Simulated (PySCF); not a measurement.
Predicted microwave data (CAM-B3LYP/def2-SVPD in PySCF (dipole) on a GFN2-xTB geometry, gas phase) for one isomer of C7H8:

- Rotational constants: A = 4033, B = 3527, C = 2484 MHz
- Dipole components: |μa| = 0.08 D, |μb| = 0.00 D, |μc| = 0.01 D
- Inertial defect: -65.17 u·Å²
- κ: 0.35

Question: Which candidate fits, each taken in the one conformer that was computed?
A. `C#C[C@H]1CC12CC2`
B. `C1=C[C@H]2C=C[C@@H]1C2`
C. `C[C@]12C=C[C@H]1C=C2`

Answer: C. It is C[C@]12C=C[C@H]1C=C2, an asymmetric top, point group Cs. The candidates at the same level (rigid rotor, commonest isotopes):

```tsv
SMILES	A (MHz)	B (MHz)	C (MHz)	μa (D)	μb (D)	μc (D)	Δ (u·Å²)	point group	rotor
C1=C[C@H]2C=C[C@@H]1C2	4331	3719	3291	0.00	0.00	0.10	-99.03	C2v	asymmetric top
C[C@]12C=C[C@H]1C=C2	4033	3527	2484	0.08	0.00	0.01	-65.17	Cs	asymmetric top
C#C[C@H]1CC12CC2	5569	1927	1661	0.93	0.27	0.04	-48.67	C1	asymmetric top
```

`C#C[C@H]1CC12CC2` has B 45 % too low; `C1=C[C@H]2C=C[C@@H]1C2` has C 32 % too high. In the right answer the mirror of this Cs structure is the ac plane, so μb vanishes by symmetry. No structure here is proved a minimum.

Cost: 3 timed runs behind this (TDDFT CAM-B3LYP/def2-SVPD; inputs of 15 atoms) needed 30 to 55 s of wall time each, on one thread of Intel Xeon Platinum 8488C (where recorded). Some hosts were shared with other jobs, which can slow a run.
